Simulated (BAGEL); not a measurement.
# BH3O2 (SMILES OBO) at 6 levels

Aim: a comparison of 6 runs (HF/3-21G, HF/def2-SVP, HF/aug-cc-pVDZ, B3LYP/6-31G*, PBE0/def2-SVP, RI-MP2/cc-pVDZ) of BH3O2. 

The results are computed with BAGEL 1.2.2.

11 further runs of the same task are left out: 5 that didn't finish, 6 set aside as unsound or not needed.

**1. Starting point**

The species is BH3O2 (6 atoms), meant as a singlet with charge 0. SMILES: `OBO`. Geometry: relaxed at PBE0-D4/def2-TZVP. This is one conformer, not always the lowest.

Bond lengths: O1–B2 1.356 Å, B2–O3 1.356 Å, O1–H4 0.958 Å, B2–H5 1.204 Å, O3–H6 0.958 Å. Angles: O1–B2–O3 116.8°, O1–B2–H5 121.6°, O3–B2–H5 121.6°, B2–O1–H4 112.7°, B2–O3–H6 112.7°.

**2. A single-point energy at HF/3-21G (run 1)**

Input file hf.json:

```json
{ "bagel" : [

{
  "title" : "molecule",
  "basis" : "3-21g",
  "df_basis" : "qzvpp-jkfit",
  "geometry" : [
    { "atom" : "O", "xyz" : [ -2.22269587, -0.99116135, -0.47583304 ] },
    { "atom" : "B", "xyz" : [  0.09354144,  0.05310130, -0.13776103 ] },
    { "atom" : "O", "xyz" : [  1.09717499, -0.10166727,  2.21570388 ] },
    { "atom" : "H", "xyz" : [ -2.82457364, -0.81919628, -2.17431888 ] },
    { "atom" : "H", "xyz" : [  1.20526732,  1.06882910, -1.84456167 ] },
    { "atom" : "H", "xyz" : [  2.73103220,  0.66915202,  2.32965437 ] }
  ]
},
{
  "title" : "hf",
  "df" : false
},
{
  "title" : "print",
  "file" : "orbitals.molden",
  "orbitals" : true
}

]}
```

Started as:

```bash
$ BAGEL_NUM_THREADS=1 BAGEL hf.json > hf.out
```

What it wrote:

```text
* using 1 threads per process

  ===============================================================
  ===============================================================

  *** Geometry ***

  { "atom" : "O", "xyz" : [     -2.222696,     -0.991161,     -0.475833 ] },
  { "atom" : "B", "xyz" : [      0.093541,      0.053101,     -0.137761 ] },
  { "atom" : "O", "xyz" : [      1.097175,     -0.101667,      2.215704 ] },
  { "atom" : "H", "xyz" : [     -2.824574,     -0.819196,     -2.174319 ] },
  { "atom" : "H", "xyz" : [      1.205267,      1.068829,     -1.844562 ] },
  { "atom" : "H", "xyz" : [      2.731032,      0.669152,      2.329654 ] },

  Number of auxiliary basis functions:      283

  Since a DF basis is specified, we compute 2- and 3-index integrals:
    o Being stored without compression. Storage requirement is 0.002 GB

  Number of basis functions:       33
  Number of electrons      :       24

    * METHOD: MOLECULE                             0.05

  *** RHF ***

  === Nuclear Repulsion ===
    66.7052445688

      * DIIS with orbital gradients will be used.

  === RHF iteration (3-21g) ===
      0       -172.61228358          0.05255051           0.01
      1       -175.06640616          0.04619805           0.01
      2       -175.24812832          0.01098759           0.01
[... 11 lines of this table left out ...]
     14       -175.27813218          0.00000001           0.01
    * SCF iteration converged.

    * Permanent dipole moment:
           (   -0.608318,    -0.555705,     0.934137) a.u.

    * METHOD: HF                                   0.22

    * METHOD: PRINT                                0.00

  ===============================================================
```

It took 0.4 s on 1 thread of Arm Neoverse V1, shared host.

**3. A single-point energy at HF/def2-SVP (run 2)**

Input file input.json:

```json
{ "bagel": [

{
  "title": "molecule",
  "basis": "svp",
  "df_basis": "qzvpp-jkfit",
  "angstrom": true,
  "geometry": [
    { "atom": "O", "xyz": [      -1.176200,      -0.524500,      -0.251800 ] },
    { "atom": "B", "xyz": [       0.049500,       0.028100,      -0.072900 ] },
    { "atom": "O", "xyz": [       0.580600,      -0.053800,       1.172500 ] },
    { "atom": "H", "xyz": [      -1.494700,      -0.433500,      -1.150600 ] },
    { "atom": "H", "xyz": [       0.637800,       0.565600,      -0.976100 ] },
    { "atom": "H", "xyz": [       1.445200,       0.354100,       1.232800 ] }
  ]
},

{
  "title": "hf",
  "df": false
},

{
  "title": "print",
  "file": "orbitals.molden",
  "orbitals": true
}

]}
```

Started as:

```bash
$ BAGEL_NUM_THREADS=1 BAGEL input.json > input.out
```

What it wrote:

```text
* using 1 threads per process

  ===============================================================
  ===============================================================

  *** Geometry ***

  { "atom" : "O", "xyz" : [     -2.222696,     -0.991161,     -0.475833 ] },
  { "atom" : "B", "xyz" : [      0.093541,      0.053101,     -0.137761 ] },
  { "atom" : "O", "xyz" : [      1.097175,     -0.101667,      2.215704 ] },
  { "atom" : "H", "xyz" : [     -2.824574,     -0.819196,     -2.174319 ] },
  { "atom" : "H", "xyz" : [      1.205267,      1.068829,     -1.844562 ] },
  { "atom" : "H", "xyz" : [      2.731032,      0.669152,      2.329654 ] },

  Number of auxiliary basis functions:      283

  Since a DF basis is specified, we compute 2- and 3-index integrals:
    o Being stored without compression. Storage requirement is 0.007 GB

  Number of basis functions:       57
  Number of electrons      :       24

    * METHOD: MOLECULE                             0.06

  *** RHF ***

  === Nuclear Repulsion ===
    66.7052445314

      * DIIS with orbital gradients will be used.

  === RHF iteration (svp) ===
      0       -169.72758752          0.03250704           0.09
      1       -175.87552327          0.03415032           0.09
      2       -176.09400062          0.01133336           0.09
[... 11 lines of this table left out ...]
     14       -176.12578410          0.00000001           0.07
    * SCF iteration converged.

    * Permanent dipole moment:
           (   -0.511155,    -0.466950,     0.784960) a.u.

    * METHOD: HF                                   1.33

    * METHOD: PRINT                                0.01

  ===============================================================
```

It took 1.6 s on 1 thread of Arm Neoverse V1, shared host.

**4. A single-point energy at HF/aug-cc-pVDZ (run 3)**

Input file calc.json:

```json
{ "bagel": [

{
  "title": "molecule",
  "basis": "aug-cc-pvdz.json",
  "df_basis": "qzvpp-jkfit",
  "geometry": [
    { "atom": "O", "xyz": [ -2.22269587, -0.99116135, -0.47583304 ] },
    { "atom": "B", "xyz": [  0.09354144,  0.05310130, -0.13776103 ] },
    { "atom": "O", "xyz": [  1.09717499, -0.10166727,  2.21570388 ] },
    { "atom": "H", "xyz": [ -2.82457364, -0.81919628, -2.17431888 ] },
    { "atom": "H", "xyz": [  1.20526732,  1.06882910, -1.84456167 ] },
    { "atom": "H", "xyz": [  2.73103220,  0.66915202,  2.32965437 ] }
  ]
},
{ "title": "hf", "df": false },
{ "title": "print", "file": "orbitals.molden", "orbitals": true }

]}
```

The basis set aug-cc-pVDZ is read from a file made from the Basis Set Exchange's data (not shown).

Started as:

```bash
$ BAGEL_NUM_THREADS=1 BAGEL calc.json > calc.out
```

What it wrote:

```text
* using 1 threads per process

  ===============================================================
  ===============================================================

  *** Geometry ***

  { "atom" : "O", "xyz" : [     -2.222696,     -0.991161,     -0.475833 ] },
  { "atom" : "B", "xyz" : [      0.093541,      0.053101,     -0.137761 ] },
  { "atom" : "O", "xyz" : [      1.097175,     -0.101667,      2.215704 ] },
  { "atom" : "H", "xyz" : [     -2.824574,     -0.819196,     -2.174319 ] },
  { "atom" : "H", "xyz" : [      1.205267,      1.068829,     -1.844562 ] },
  { "atom" : "H", "xyz" : [      2.731032,      0.669152,      2.329654 ] },

  Number of auxiliary basis functions:      283

  Since a DF basis is specified, we compute 2- and 3-index integrals:
    o Being stored without compression. Storage requirement is 0.021 GB

  Number of basis functions:       96
  Number of electrons      :       24

    * METHOD: MOLECULE                             0.09

  *** RHF ***

  === Nuclear Repulsion ===
    66.7052445688

      * DIIS with orbital gradients will be used.

  === RHF iteration (aug-cc-pvdz.json) ===
      0       -145.49564347          0.09362294           0.49
      1       -166.73567535          0.09212570           0.49
      2       -175.71331095          0.03532434           0.48
[... 11 lines of this table left out ...]
     14       -176.28775086          0.00000001           0.44
    * SCF iteration converged.

    * Permanent dipole moment:
           (   -0.491296,    -0.448816,     0.754464) a.u.

    * METHOD: HF                                   7.20

    * METHOD: PRINT                                0.02

  ===============================================================
```

It took 7.5 s on 1 thread of Arm Neoverse V1, shared host.

Runs 4 to 5 aren't shown in full; the table further down has their settings and results.

**5. A single-point energy at RI-MP2/cc-pVDZ (density fitting with svp-jkfit, cc-pvdz-ri for correlation) (run 6)**

Input file calc.json:

```json
{ "bagel": [

{
  "title": "molecule",
  "basis": "cc-pvdz.json",
  "df_basis": "svp-jkfit",
  "angstrom": true,
  "geometry": [
    { "atom": "O", "xyz": [   -1.176200,   -0.524500,   -0.251800 ] },
    { "atom": "B", "xyz": [    0.049500,    0.028100,   -0.072900 ] },
    { "atom": "O", "xyz": [    0.580600,   -0.053800,    1.172500 ] },
    { "atom": "H", "xyz": [   -1.494700,   -0.433500,   -1.150600 ] },
    { "atom": "H", "xyz": [    0.637800,    0.565600,   -0.976100 ] },
    { "atom": "H", "xyz": [    1.445200,    0.354100,    1.232800 ] }
  ]
},
{ "title": "hf", "thresh": 1.0e-4 },
{ "title": "mp2", "aux_basis": "cc-pvdz-ri" }

]}
```

The basis set cc-pVDZ is read from a file made from the Basis Set Exchange's data (not shown).

Started as:

```bash
$ BAGEL_NUM_THREADS=1 BAGEL calc.json > calc.out
```

What it wrote:

```text
* using 1 threads per process

  ===============================================================
  ===============================================================

  *** Geometry ***

[... 30 lines left out ...]
    * SCF iteration converged.
[... 1 line left out ...]
    * Permanent dipole moment:
[... 19 lines left out ...]
    * SCF iteration converged.
[... 1 line left out ...]
    * Permanent dipole moment:
           (   -0.480486,    -0.438936,     0.737868) a.u.

  === DF-MP2 calculation ===

    * freezing 3 orbitals
  Number of auxiliary basis functions:      210

  Since a DF basis is specified, we compute 2- and 3-index integrals:
    o Being stored without compression. Storage requirement is 0.005 GB

  Number of basis functions:       57
  Number of electrons      :       24

    * 3-index integral transformation done
    * assembly done

      MP2 correlation energy:   -0.4617164564      0.04

      MP2 total energy:       -176.7336924458

    * METHOD: MP2                                  0.12

  ===============================================================
```

It took 0.42 s on 1 thread of Arm Neoverse V1, shared host.

**6. The series**

```csv
run,level,integral approximation,fitting correlation,energy (Eh),dipole moment (D),HOMO energy (eV),LUMO energy (eV),wall time
1,HF/3-21G,none,–,-175.278132,3.17,-12.83,5.54,0.4 s
2,HF/def2-SVP,none,–,-176.125784,2.66,-13.16,4.94,1.6 s
3,HF/aug-cc-pVDZ,none,–,-176.287751,2.56,-13.24,0.97,7.5 s
4,"B3LYP/6-31G* (density fitting with qzvpp-jkfit, spherical functions)",qzvpp-jkfit,–,-177.188765,2.22,-8.53,1.45,1.8 s
5,PBE0/def2-SVP (density fitting with qzvpp-jkfit),qzvpp-jkfit,–,-176.869767,2.22,-8.94,1.36,2.4 s
6,"RI-MP2/cc-pVDZ (density fitting with svp-jkfit, cc-pvdz-ri for correlation)",svp-jkfit,cc-pvdz-ri,-176.733692,–,–,–,0.42 s
```

**7. What came out**

```
                 quantity          value
      run 6: total energy  -176.73369 Eh
run 6: correlation energy     -461.7 mEh
```

Over runs 1, 2, 3, 4, 5 the dipole moment (its size) runs from 2.22 D (PBE0/def2-SVP) to 3.17 D (HF/3-21G). The two ends differ in method and basis. Over runs 1, 2, 3, 4, 5 the HOMO–LUMO gap runs from 9.98 eV (B3LYP/6-31G*) to 18.37 eV (HF/3-21G). Totals of different functionals can't be ranked against each other. All runs together took 14 s, the longest 7.5 s.
